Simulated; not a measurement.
Input:

Input:
```yaml
crystal:
  periodic: [false, false, false]
  atoms:
    - {symbol: C, position_ang: [-0.55927580, 0.10091771, 0.11075989]}
    - {symbol: O, position_ang: [0.70569207, -0.12732366, -0.05657837]}
    - {symbol: H, position_ang: [-1.30903640, -0.70302631, -0.10581391]}
    - {symbol: H, position_ang: [-0.98084542, 1.11610932, -0.10611847]}
basis:
  gaussian:
    orbitals: def2-TZVPD
hamiltonian:
  xc: {name: wB97X}
total_charge: -1
magnetization: {spin_polarized: true, initial_magnetization: 1}
```

Q: Predict the final energy.

A: -114.48615 Eh (wB97X/def2-TZVPD). The basis has 95 functions.
